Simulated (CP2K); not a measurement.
# CH7Si2 (SMILES [SiH2]C[SiH3]) at PM6

What is the energy difference between two shapes of CH7Si2 at PM6? 

Program for the calculation: CP2K 2026.2.

2 further runs of the same task are left out: 2 set aside as unsound or not needed.

## 1. The molecule

The species is CH7Si2 (10 atoms), meant as a doublet with charge 0. SMILES: `[SiH2]C[SiH3]`. The shape is that of a PBE0-D4/def2-TZVP optimisation. This is one conformer, not always the lowest.

Bond lengths: Si1–C2 1.875 Å, C2–Si3 1.874 Å, Si1–H4 1.489 Å, Si1–H5 1.491 Å, C2–H6 1.097 Å, C2–H7 1.095 Å, Si3–H8 1.487 Å, Si3–H9 1.487 Å, Si3–H10 1.488 Å. Some angles: Si1–C2–Si3 113.9°, Si1–C2–H6 108.8°, Si1–C2–H7 108.9°, Si3–C2–H6 109.0°, Si3–C2–H7 108.9°, C2–Si1–H4 111.2°, C2–Si1–H5 112.4°, C2–Si3–H8 110.1°, C2–Si3–H9 110.1°, C2–Si3–H10 110.9°.

## 2. Energy and gradient at PM6

File molecule.xyz:

```xyz
10

Si    -1.438000     0.822800    -0.577200
C      0.378300     0.374400    -0.452000
Si     0.787800    -0.730900     1.004300
H     -2.277800    -0.389200    -0.787600
H     -1.704800     1.817100    -1.655100
H      0.682500    -0.128800    -1.378000
H      0.966600     1.294300    -0.375300
H     -0.039400    -1.966200     0.957300
H      0.504900    -0.021100     2.279700
H      2.222800    -1.123600     0.987000
```

File calc.inp:

```
&GLOBAL
    PROJECT calc
    RUN_TYPE ENERGY_FORCE
    PRINT_LEVEL MEDIUM
&END GLOBAL

&FORCE_EVAL
    METHOD QS
    &DFT
        CHARGE 0
        MULTIPLICITY 2
        LSD T
        &QS
            METHOD PM6
            EPS_DEFAULT 1.0E-10
            &SE
                &COULOMB
                    CUTOFF [angstrom] 50
                    RC_RANGE [angstrom] 0
                &END COULOMB
                &EXCHANGE
                    CUTOFF [angstrom] 50
                    RC_RANGE [angstrom] 0
                &END EXCHANGE
            &END SE
        &END QS
        ! isolated system
        &POISSON
            PERIODIC NONE
            POISSON_SOLVER ANALYTIC
        &END POISSON
        &SCF
            SCF_GUESS ATOMIC
            EPS_SCF 1.0E-07
            MAX_SCF 150
            ADDED_MOS 4
            &DIAGONALIZATION
                ALGORITHM STANDARD
            &END DIAGONALIZATION
            &MIXING
                METHOD DIRECT_P_MIXING
                ALPHA 0.4
            &END MIXING
        &END SCF
        &PRINT
            &MOMENTS
                PERIODIC F
                REFERENCE COM
                MAX_MOMENT 1
            &END MOMENTS
            &MO ON
                ENERGIES T
                OCCUPATION_NUMBERS T
                NDIGITS 6
                &EACH
                    QS_SCF 0
                &END EACH
                ADD_LAST NUMERIC
            &END MO
            &HIRSHFELD OFF
            &END HIRSHFELD
        &END PRINT
    &END DFT
    ! atoms, cell and kinds
    &SUBSYS
        &CELL
            ABC [angstrom] 20.5 19.8 19.9
            PERIODIC NONE
        &END CELL
        &TOPOLOGY
            COORD_FILE_NAME molecule.xyz
            COORD_FILE_FORMAT XYZ
            &CENTER_COORDINATES
            &END CENTER_COORDINATES
        &END TOPOLOGY
    &END SUBSYS
    ! extra output
    &PRINT
        &FORCES ON
        &END FORCES
    &END PRINT
&END FORCE_EVAL
```

Started as:

```
$ OMP_NUM_THREADS=1 cp2k.psmp -i calc.inp -o calc.out
```

The program printed:

```text
CP2K| version string:                                       CP2K version 2026.2
[...]
 GLOBAL| Method name                                                        CP2K
[...]
 GLOBAL| Run type                                                   ENERGY_FORCE
[...]
                             - Atoms:                                         10
[...]
                             - Spherical basis functions:                     29
[...]
 Number of electrons:                                                         10
[...]
     1 P_Mix/Diag. 0.40E+00    0.0     0.39223781        -8.5309684838 -8.53E+00
[...]
    26 DIIS/Diag.  0.58E-07    0.0     0.00000008       -13.3122663719 -1.49E-13
  *** SCF run converged in    26 steps ***
  Core-core repulsion energy [eV]:                            785.69162657757863
  Core Hamiltonian energy [eV]:                              -544.25132224751155
  Two-electron integral energy [eV]:                        -1207.37098915547404
  Electronic energy [eV]:                                   -1147.93681682524857
  Total energy [eV]:                                         -362.24519024766988
  Atomic reference energy [eV]:                               363.41327661906394
  Heat of formation [kcal/mol]:                                26.93671377351245
[...]
 SE_DIPOLE| Moment [Debye]         -0.70164429      -0.06528355       0.76737434
 SE_DIPOLE| Derivative [a.u.]       0.00000000       0.00000000       0.00000000
 ENERGY| Total FORCE_EVAL ( QS ) energy [hartree]            -13.312266371943032
 FORCES| Atomic forces [hartree/bohr]
 FORCES|   Atom     x               y               z               |f|
 FORCES|      1  5.71042453E-03 -4.25663527E-03 -1.05495996E-03   7.20005782E-03
 FORCES|      2 -1.18679800E-02 -5.86504783E-03  1.23128681E-02   1.80791166E-02
 FORCES|      3 -4.88992386E-03  3.74929513E-03 -3.29176267E-03   6.98600536E-03
 FORCES|      4 -1.43567624E-03  1.35707714E-03  3.10324310E-04   1.99978144E-03
 FORCES|      5  1.91865338E-04 -2.57097845E-04  1.37820935E-03   1.41505216E-03
 FORCES|      6  3.61927268E-03 -4.47018554E-03 -9.90082470E-03   1.14502412E-02
 FORCES|      7  7.26968765E-03  9.99474809E-03  9.11015659E-05   1.23592737E-02
 FORCES|      8  2.11633547E-03  3.84210182E-04  7.67675376E-04   2.28381671E-03
 FORCES|      9  1.38192247E-03 -1.43244555E-03 -5.23002545E-04   2.05794597E-03
 FORCES|     10 -2.09592800E-03  7.96081492E-04 -8.96288301E-05   2.24381222E-03
 FORCES| Sum     5.20417043E-17  1.52655666E-16  3.50414142E-16
 FORCES| Total atomic force                                       3.85748833E-16
[...]
```

Run time: 0.87 s. Hardware: 1 thread of Intel Xeon 6975P-C (Granite Rapids), shared host; peak memory 0.19 GiB.

## 3. The distorted shape at the same level

File molecule.xyz:

```xyz
10

Si    -1.348631     0.856081    -0.615392
C      0.328258     0.367173    -0.475393
Si     0.839589    -0.722523     0.962929
H     -2.171241    -0.391653    -0.871840
H     -1.620252     1.931826    -1.581766
H      0.688266    -0.195468    -1.371300
H      0.802256     1.298861    -0.380370
H     -0.064708    -2.095600     1.021685
H      0.532915     0.004278     2.355122
H      2.175370    -1.052994     0.964507
```

File job.inp:

```
&GLOBAL
  PROJECT job
  RUN_TYPE ENERGY_FORCE
  PRINT_LEVEL MEDIUM
&END GLOBAL

&FORCE_EVAL
  METHOD Quickstep
  &DFT
    CHARGE 0
    MULTIPLICITY 2
    UKS T
    # Quickstep
    &QS
      METHOD PM6
      EPS_DEFAULT 1.0E-10
      &SE
        &COULOMB
          CUTOFF [angstrom] 50
          RC_RANGE [angstrom] 0
        &END COULOMB
        &EXCHANGE
          CUTOFF [angstrom] 50
          RC_RANGE [angstrom] 0
        &END EXCHANGE
      &END SE
    &END QS
    &POISSON
      PERIODIC NONE
      POISSON_SOLVER ANALYTIC
    &END POISSON
    &SCF
      SCF_GUESS ATOMIC
      EPS_SCF 1.0E-07
      MAX_SCF 150
      ADDED_MOS 4
      &DIAGONALIZATION
        ALGORITHM STANDARD
      &END DIAGONALIZATION
      &MIXING
        METHOD DIRECT_P_MIXING
        ALPHA 0.4
      &END MIXING
    &END SCF
    &PRINT
      &MOMENTS
        PERIODIC F
        REFERENCE COM
        MAX_MOMENT 1
      &END MOMENTS
      &MO ON
        ENERGIES T
        OCCUPATION_NUMBERS T
        NDIGITS 6
        &EACH
          QS_SCF 0
        &END EACH
        ADD_LAST NUMERIC
      &END MO
      &HIRSHFELD OFF
      &END HIRSHFELD
    &END PRINT
  &END DFT
  &SUBSYS
    # vacuum box
    &CELL
      ABC [angstrom] 20.3 20 19.9
      PERIODIC NONE
    &END CELL
    &TOPOLOGY
      COORD_FILE_NAME molecule.xyz
      COORD_FILE_FORMAT XYZ
      &CENTER_COORDINATES
      &END CENTER_COORDINATES
    &END TOPOLOGY
  &END SUBSYS
  &PRINT
    &FORCES ON
    &END FORCES
  &END PRINT
&END FORCE_EVAL
```

Started as:

```
$ OMP_NUM_THREADS=1 cp2k.psmp -i job.inp -o job.out
```

The program printed:

```text
CP2K| version string:                                       CP2K version 2026.2
[...]
 GLOBAL| Method name                                                        CP2K
[...]
 GLOBAL| Run type                                                   ENERGY_FORCE
[...]
                             - Atoms:                                         10
[...]
                             - Spherical basis functions:                     29
[...]
 Number of electrons:                                                         10
[...]
     1 P_Mix/Diag. 0.40E+00    0.0     0.38265040        -8.4882178588 -8.49E+00
[...]
    26 DIIS/Diag.  0.41E-07    0.0     0.00000004       -13.2865860951 -2.74E-13
  *** SCF run converged in    26 steps ***
  Core-core repulsion energy [eV]:                            790.86500634272193
  Core Hamiltonian energy [eV]:                              -546.04895803784223
  Two-electron integral energy [eV]:                        -1212.72488536164428
  Electronic energy [eV]:                                   -1152.41140071866425
  Total energy [eV]:                                         -361.54639437594238
  Atomic reference energy [eV]:                               363.41327661906394
  Heat of formation [kcal/mol]:                                43.05133067497609
[...]
 SE_DIPOLE| Moment [Debye]         -1.25909836       0.02933533       0.93228925
 SE_DIPOLE| Derivative [a.u.]       0.00000000       0.00000000       0.00000000
 ENERGY| Total FORCE_EVAL ( QS ) energy [hartree]            -13.286586095063004
 FORCES| Atomic forces [hartree/bohr]
 FORCES|   Atom     x               y               z               |f|
 FORCES|      1 -5.77028005E-02 -8.14575862E-03 -4.02883525E-04   5.82763150E-02
 FORCES|      2  3.36643801E-02 -4.25951325E-02  9.43014765E-03   5.51050223E-02
 FORCES|      3 -7.16306073E-02 -1.15852591E-02  3.73704239E-02   8.16193036E-02
 FORCES|      4 -1.34976941E-03  1.08590692E-02 -1.89697349E-04   1.09442792E-02
 FORCES|      5 -6.63800005E-04  1.96224013E-03 -3.47332941E-03   4.04413575E-03
 FORCES|      6  2.52357057E-03  6.80491564E-04 -6.90383402E-03   7.38203233E-03
 FORCES|      7  2.90457031E-02  3.50831505E-02  5.87975518E-04   4.55502583E-02
 FORCES|      8  2.56801815E-02  3.51249415E-02 -3.98473233E-03   4.36933785E-02
 FORCES|      9  7.50365686E-03 -1.36353548E-02 -2.88852708E-02   3.28113797E-02
 FORCES|     10  3.29294852E-02 -7.74838789E-03 -3.54879965E-03   3.40144453E-02
 FORCES| Sum    -9.02056208E-17 -4.16333634E-17 -3.46944695E-16
 FORCES| Total atomic force                                       3.60889197E-16
[...]
```

It took 0.93 s on 1 thread of Intel Xeon 6975P-C (Granite Rapids), shared host; peak memory 0.19 GiB.

## 4. What came out

Level: PM6.

| quantity | value |
| --- | --- |
| first shape: total energy | -13.31227 Eh |
| first shape: dipole moment | 1.04 D |
| first shape: HOMO energy (highest over α and β) | -7.04 eV |
| first shape: LUMO energy (lowest over α and β) | -1.10 eV |
| first shape: heat of formation at this unrelaxed shape | 26.9 kcal/mol |
| first shape: largest force on an atom | 0.930 eV/Å |
| distorted shape: total energy | -13.28659 Eh |
| distorted shape: dipole moment | 1.57 D |
| distorted shape: HOMO energy (highest over α and β) | -6.86 eV |
| distorted shape: LUMO energy (lowest over α and β) | -0.88 eV |
| distorted shape: heat of formation at this unrelaxed shape | 43.1 kcal/mol |
| distorted shape: largest force on an atom | 4.197 eV/Å |
| energy change with the atoms displaced | 0.699 eV |

**Reading.** With the atoms displaced the energy rises by 0.70 eV (67.4 kJ/mol). The first shape isn't relaxed at this level, so the change isn't measured from a minimum. The largest force (first shape) is 0.93 eV/Å: the shape isn't a stationary point for this species at this level.
